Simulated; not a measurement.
in.yaml

```yaml
crystal:
  periodic: [false, false, false]
  atoms:
    - {symbol: Al, position_ang: [0.000000, -0.483815, 0.000000]}
    - {symbol: F, position_ang: [0.000000, 0.343557, -1.423547]}
    - {symbol: F, position_ang: [0.000000, 0.343557, 1.423547]}
basis:
  gaussian: {orbitals: cc-pVDZ}
magnetization: {spin_polarized: false, initial_magnetization: 1}
correlation: {method: ccsdt_q, electrons: outside_noble_gas}
```

```sh
$ dft run in.yaml --threads 1 --pin off --events-out ev --progress --plain --max-ram 2393MiB
```

Log:

```
800 factors; integrals over basis functions are off by at most 1.1e-7 eV
mean field evaluation 1: about -11994.7039 eV, gradient 3.8e1 eV
mean field evaluation 2: about -11994.7439 eV, gradient 3.8e1 eV
mean field evaluation 4: about -11997.8023 eV, gradient 1.4e0 eV
mean field evaluation 8: about -11997.8473 eV, gradient 1.0e-1 eV
mean field evaluation 16: about -11997.7283 eV, gradient 1.4e0 eV
mean field -11997.84755000 eV, -440.9127650295 hartree, gradient 9.0e-6 eV, S^2 0.750000; 0 other end points of the search recorded, 0 dependent functions left out
mean field evaluation 32: about -11997.8617 eV, gradient 8.0e-3 eV
7 core orbitals not correlated: weight in the atoms' cores, before any rotation towards them, 1.000 or more for the frozen orbitals, at most 0.000 for the correlated occupied ones
reference -11997.84755000 eV, -440.9127650295 hartree; 9, 8 occupied and 30, 31 virtual orbitals, 800 factors
second order -11.38784212 eV of doubles, -0.00809176 eV of singles
cycle   1  -11.18080508 eV  change    2.2e-1 eV  update   9.6e-2
cycle   2  -11.49859933 eV  change   -3.2e-1 eV  update   5.2e-2
cycle   3  -11.68854398 eV  change   -1.9e-1 eV  update   2.2e-2
cycle   4  -11.69889662 eV  change   -1.0e-2 eV  update   9.1e-3
cycle   5  -11.68106097 eV  change    1.8e-2 eV  update   4.5e-3
cycle   6  -11.67987791 eV  change    1.2e-3 eV  update   1.8e-3
cycle   7  -11.68258004 eV  change   -2.7e-3 eV  update   9.3e-4
cycle   8  -11.68324542 eV  change   -6.7e-4 eV  update   3.8e-4
cycle   9  -11.68293898 eV  change    3.1e-4 eV  update   1.9e-4
cycle  10  -11.68298156 eV  change   -4.3e-5 eV  update   7.8e-5
cycle  11  -11.68293622 eV  change    4.5e-5 eV  update   3.7e-5
cycle  12  -11.68289515 eV  change    4.1e-5 eV  update   2.0e-5
cycle  13  -11.68291464 eV  change   -1.9e-5 eV  update   7.1e-6
cycle  14  -11.68291883 eV  change   -4.2e-6 eV  update   4.0e-6
cycle  15  -11.68291555 eV  change    3.3e-6 eV  update   2.3e-6
cycle  16  -11.68291523 eV  change    3.2e-7 eV  update   1.1e-6
perturbative correction -0.02344947 eV, -0.0008617520 hartree
Total energy: -12009.55391470 eV, -441.3429659972 hartree
```

For the same geometry and basis UCCSDT(Q) lies 4.5 meV lower.

Ran on 1 thread of Arm Neoverse N1, shared host: 99 s wall, 0.7 GiB peak host memory.
